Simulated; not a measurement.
A run for the program: U-CCSD(T)/cc-pV(T+d)Z on AlH, a point of a bond scan (R = 1.828 Å). Files ending in .json are basis or fitting sets from the Basis Set Exchange.

Input:
```yaml
crystal:
  periodic: [false, false, false]
  atoms:
    - {symbol: Al, position_ang: [-0.00000000, -0.00000000, -0.11871804]}
    - {symbol: H, position_ang: [0.00000000, 0.00000000, 1.70953984]}
basis:
  gaussian:
    orbitals: cc-pV_T+d_Z.json
correlation: {method: ccsd_t, electrons: outside_noble_gas}
scf: {omitted_lower_state_checks: [cluster_reference]}
magnetization: {spin_polarized: true, initial_magnetization: 0}
```

Question: Give the final energy of this run.

Answer: -242.5417 hartree (reference determinant -242.4575, T1 diagnostic 0.066).
